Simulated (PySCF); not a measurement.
Can point charges reproduce the dipole moment of `CN1C=CC=C1` (N-methylpyrrole)?

Coordinates (PBE0-D3(BJ)/def2-TZVP, Å) and charges (e) from the PBE0/pcSseg-2 density (PySCF):

```tsv
atom	x	y	z	Mulliken	IAO	Hirshfeld	ESP-fitted
C1	1.860	-0.020	0.100	+0.0925	-0.3214	-0.0587	-0.5443
N2	0.422	-0.001	0.063	-0.2388	-0.0596	-0.0180	+0.4487
C3	-0.382	-1.103	0.091	+0.0335	-0.1329	-0.0432	-0.3501
C4	-1.683	-0.689	-0.050	-0.0694	-0.2273	-0.1041	-0.2290
C5	-1.662	0.720	-0.174	-0.0727	-0.2303	-0.1055	-0.2261
C6	-0.349	1.112	-0.103	+0.0373	-0.1298	-0.0423	-0.3559
H7	2.227	0.964	0.389	+0.0314	+0.1618	+0.0592	+0.1699
H8	2.284	-0.280	-0.874	+0.0567	+0.1541	+0.0532	+0.1717
H9	2.206	-0.745	0.839	+0.0393	+0.1597	+0.0575	+0.1652
H10	0.038	-2.089	0.213	+0.0354	+0.1562	+0.0535	+0.1956
H11	-2.551	-1.329	-0.054	+0.0108	+0.1569	+0.0479	+0.1792
H12	-2.512	1.375	-0.290	+0.0111	+0.1571	+0.0477	+0.1787
H13	0.101	2.091	-0.154	+0.0328	+0.1557	+0.0530	+0.1963
```

Q: Compute μ = Σ q r for each scheme (1 e·Å = 4.803 D) and compare with the dipole of the full density.

A: The full density gives (2.19, -0.01, 0.14) D, 2.19 D in size; dipole vectors point from the negative to the positive end.

| scheme | μx | μy | μz | size (D) | share of the full size (%) | angle to the full dipole (°) |
| --- | --- | --- | --- | --- | --- | --- |
| Mulliken | 2.49 | -0.10 | 0.02 | 2.49 | 114 | 4 |
| IAO | 2.54 | 0.00 | 0.16 | 2.55 | 116 | 0 |
| Hirshfeld | 1.97 | -0.01 | 0.14 | 1.98 | 90 | 0 |
| ESP-fitted | 2.17 | -0.01 | 0.16 | 2.18 | 99 | 1 |

Q: Which set comes closest?

A: Length of the difference vector: ESP-fitted 0.03 D, Hirshfeld 0.22 D, Mulliken 0.34 D, IAO 0.35 D. Closest: ESP-fitted. The schemes that divide the density aren't constrained to reproduce the dipole.

Q: What is left for the Hirshfeld atoms' own dipoles?

A: The Hirshfeld atoms' densities add up to the full density, so μ = Σ q r + Σ (atomic dipoles). The atomic dipoles sum to (2.19, -0.01, 0.14) − (1.97, -0.01, 0.14) = (0.22, 0.00, 0.00) D, 0.22 D in size.

Q: With the origin at the mean of the coordinates, (0.000, 0.000, 0.000) Å, which are the largest single terms, by size, of the IAO dipole along the direction of the full one?

A: C1 -2.88, H11 -1.92, H12 -1.91, C5 +1.85, C4 +1.83 D; all 13 atoms together +2.55 D. The single terms depend on the origin, their sum doesn't.

Q: Give the size of the full dipole in other units.

A: 2.19 D = 0.863 au = 0.457 e·Å = 7.32 × 10⁻³⁰ C·m.

Isolated species at its PBE0-D3(BJ)/def2-TZVP geometry, gas phase.

The PBE0/pcSseg-2 NMR shielding run behind this (13 atoms in its input) needed 37 s of wall time on one thread of Arm Neoverse V2, with a peak memory of 1.2 GiB. The host was shared with other jobs, which can slow a run.
